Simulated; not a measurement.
**Structure relaxation of TiZn₃**

Computed with an electronic-structure code, DFT PBE, scalar-relativistic, plane waves, PAW. Cutoff 420 eV, Γ-centred k mesh, Gaussian smearing, no spin polarisation in the final step.

TiZn₃ was placed on the A15 structure type (Pm-3n, No. 223), with Ti in place of Si, Zn in place of Cr, at a guessed volume.

```
CELL_PARAMETERS angstrom
4.90281 0.00000 0.00000
0.00000 4.90281 0.00000
0.00000 0.00000 4.90281
ATOMIC_POSITIONS crystal
Ti 0.00000 0.00000 0.00000
Ti 0.50000 0.50000 0.50000
Zn 0.00000 0.50000 0.25000
Zn 0.00000 0.50000 0.75000
Zn 0.25000 0.00000 0.50000
Zn 0.75000 0.00000 0.50000
Zn 0.50000 0.75000 0.00000
Zn 0.50000 0.25000 0.00000
```

Cell and atoms relax at zero pressure; the relaxation can't lower the symmetry of the start. After a coarse first stage the cell is made exact in the group found at 0.06 Å.

Formation energies are uncorrected and refer to the elements' standard structures at the same level.

Problem. Which crystal results?

Solution. It keeps Pm-3n (No. 223). The result has the A15 structure. Conventional cell: a = 5.042 Å. Around Ti lie 12 Zn at 2.82 Å; Zn is coordinated by 2 Zn at 2.52 Å, 4 Ti at 2.82 Å and 8 Zn at 3.09 Å.

Space group Pm-3n (No. 223). a = 5.042 Å, b = 5.042 Å, c = 5.042 Å, α = 90.00°, β = 90.00°, γ = 90.00°
```json
{"atom": "Ti", "site": "2a", "symmetry": "m-3.", "x": "0.0000", "y": "0.0000", "z": "0.0000"}
{"atom": "Zn", "site": "6c", "symmetry": "-4m.2", "x": "0.0000", "y": "0.5000", "z": "0.2500"}
```

Problem. What are its volume, energy, density and gap?

Solution. The volume per atom is 16.02 Å³, the density is 6.32 g/cm³ and the energy over the elements is 0.14 eV/atom. The gap on the 8×8×8 mesh is 0 eV (a metal).

The final run used a 8×8×8 mesh on its 8-atom cell and 0.10 eV smearing. The k mesh leaves about 4 meV/atom of noise in metals. A structure relaxed within its symmetry needn't be a true minimum. The steps took about 50 core-seconds in all.

Cost: 3 runs of about 0.79 core-minutes in all, on Intel Xeon 6975P-C (Granite Rapids) (shared hosts).